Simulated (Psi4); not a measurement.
**HO2 (SMILES [O]O): U-r2SCAN/6-31G(d) (spherical functions, sweep point 4)**

What is the vertical doublet–quartet gap of HO2 at U-r2SCAN/6-31G* (spherical functions, sweep point 4)? 

The results are computed with Psi4 1.11.

### 1 Starting point

HO2 has 3 atoms, charge 0, and is taken as a doublet. As SMILES, `[O]O`. Geometry: relaxed at PBE0-D4/def2-TZVP.

Bond lengths: O1–O2 1.309 Å, O2–H3 0.975 Å. Angles: O1–O2–H3 105.8°.

### 2 The energy at U-r2SCAN/6-31G(d) (spherical functions, sweep point 4)

calc.inp

```
memory 1600 MB

molecule mol {
  0 2
  O     -0.67113623     1.78002752    -0.16752422
  O     -0.46211363    -0.67916757    -0.32586437
  H      1.13324986    -1.10085995     0.49338859
  units au
  symmetry c1
}

set {
  basis                6-31G*
  reference            uks
  puream               true
  scf_type             pk
  dft_radial_points    99
  dft_spherical_points 590
  maxiter              100
}

e, wfn = energy('r2scan', return_wfn=True)
print_variables()
```

Started as:

```
$ psi4 calc.inp calc.out -n 1
```

calc.out:

```text
[...]
  Running in c1 symmetry.
[...]
  Nuclear repulsion =   32.530556958490422
[...]
  Multiplicity = 2
[...]
  Nalpha       = 9
  Nbeta        = 8
[...]
    Number of basis functions: 30
[...]
   @UKS iter   1:  -150.77455336106007   -2.75532e-01   1.09644e-02 ADIIS/DIIS
[...]
   @UKS iter   9:  -150.82248221454628   -2.21371e-09   4.14545e-07 DIIS
[...]
   @S^2 Observed:                7.532104017E-01
[...]
    Orbital Energies [Eh]
    ---------------------
    Alpha Occupied:
       1A    -19.089448     2A    -19.044175     3A     -1.167238
       4A     -0.830473     5A     -0.526913     6A     -0.452263
       7A     -0.440595     8A     -0.251435     9A     -0.243700
    Alpha Virtual:
      10A      0.047808    11A      0.106464    12A      0.740599
      13A      0.796713    14A      0.805321    15A      0.872613
      16A      0.914717    17A      0.920881    18A      0.986264
      19A      1.156128    20A      1.432571    21A      1.458202
      22A      1.497508    23A      1.549694    24A      1.756324
      25A      1.870476    26A      2.219154    27A      2.459921
[...]
  @UKS Final Energy:  -150.82248221454628
   => Energetics <=
    Nuclear Repulsion Energy =             32.5305569584904219
    One-Electron Energy =                -271.8263365084773682
    Two-Electron Energy =                 105.8518671740386310
    DFT Exchange-Correlation Energy =     -17.3785698385979757
    Empirical Dispersion Energy =           0.0000000000000000
    VV10 Nonlocal Energy =                  0.0000000000000000
    Total Energy =                       -150.8224822145462838
[...]
 Multipole Moments:
 ------------------------------------------------------------------------------------
     Multipole            Electronic (a.u.)      Nuclear  (a.u.)        Total (a.u.)
 ------------------------------------------------------------------------------------
 L = 1.  Multiply by 2.5417464519 to convert [e a0] to [Debye]
 Dipole X            :         -0.1571985            0.8880226            0.7308241
 Dipole Y            :          0.2608238           -0.7976444           -0.5368206
 Dipole Z            :          0.0000000           -0.0000000            0.0000000
 Magnitude           :                                                    0.9067967
[...]
```

Run time: 9.6 s. Hardware: 1 thread of Intel Xeon at 2.70GHz, shared host; peak memory 0.57 GiB.

### 3 The quartet

calc.dat

```
memory 1.6 GB

molecule {
  0 4
  O     -0.67113623     1.78002752    -0.16752422
  O     -0.46211363    -0.67916757    -0.32586437
  H      1.13324986    -1.10085995     0.49338859
  units bohr
  symmetry c1
}

set {
  basis                6-31G*
  reference            uks
  puream               true
  scf_type             pk
  dft_radial_points    99
  dft_spherical_points 590
  maxiter              100
}

e = energy("r2scan")
```

Started as:

```
$ psi4 -i calc.dat -o calc.out -n 1
```

calc.out:

```text
[...]
  Running in c1 symmetry.
[...]
  Nuclear repulsion =   32.530556958490422
[...]
  Multiplicity = 4
[...]
  Nalpha       = 10
  Nbeta        = 7
[...]
    Number of basis functions: 30
[...]
   @UKS iter   1:  -150.54184570842165   -4.28246e-02   1.14168e-02 DIIS/ADIIS
[...]
   @UKS iter  10:  -150.59194195742552   -1.39124e-09   2.03857e-07 DIIS
[...]
   @S^2 Observed:                3.760231329E+00
[...]
    Orbital Energies [Eh]
    ---------------------
    Alpha Occupied:
       1A    -19.147756     2A    -19.095716     3A     -1.225685
       4A     -0.903023     5A     -0.593173     6A     -0.523022
       7A     -0.507100     8A     -0.380080     9A     -0.314012
      10A     -0.025315
    Alpha Virtual:
      11A      0.033738    12A      0.699331    13A      0.734936
      14A      0.755409    15A      0.778494    16A      0.858581
      17A      0.873305    18A      0.917565    19A      1.104740
      20A      1.371612    21A      1.416161    22A      1.432557
      23A      1.483612    24A      1.662644    25A      1.787157
[...]
  @UKS Final Energy:  -150.59194195742552
   => Energetics <=
    Nuclear Repulsion Energy =             32.5305569584904219
    One-Electron Energy =                -270.8379776989290804
    Two-Electron Energy =                 105.0780507941112063
    DFT Exchange-Correlation Energy =     -17.3625720110980772
    Empirical Dispersion Energy =           0.0000000000000000
    VV10 Nonlocal Energy =                  0.0000000000000000
    Total Energy =                       -150.5919419574255187
[...]
 Multipole Moments:
 ------------------------------------------------------------------------------------
     Multipole            Electronic (a.u.)      Nuclear  (a.u.)        Total (a.u.)
 ------------------------------------------------------------------------------------
 L = 1.  Multiply by 2.5417464519 to convert [e a0] to [Debye]
 Dipole X            :         -0.9574960            0.8880226           -0.0694734
 Dipole Y            :          1.0230765           -0.7976444            0.2254321
 Dipole Z            :         -0.0000000           -0.0000000           -0.0000000
 Magnitude           :                                                    0.2358944
[...]
```

It took 11 s on 1 thread of Intel Xeon at 2.70GHz, shared host; peak memory 0.57 GiB.

### 4 Summary of results

Level: U-r2SCAN/6-31G* (spherical functions, sweep point 4).

```
                                        quantity          value
                           doublet: total energy  -150.82248 Eh
                          doublet: dipole moment         2.30 D
     doublet: HOMO energy (highest over α and β)       -6.07 eV
      doublet: LUMO energy (lowest over α and β)       -3.67 eV
                                   doublet: ⟨S²⟩          0.753
                           quartet: total energy  -150.59194 Eh
                          quartet: dipole moment         0.60 D
     quartet: HOMO energy (highest over α and β)       -0.69 eV
                                   quartet: ⟨S²⟩          3.760
vertical energy of the quartet above the doublet       6.273 eV
```

**Reading.** At this shape the quartet lies 6.27 eV (145 kcal/mol) above the doublet.
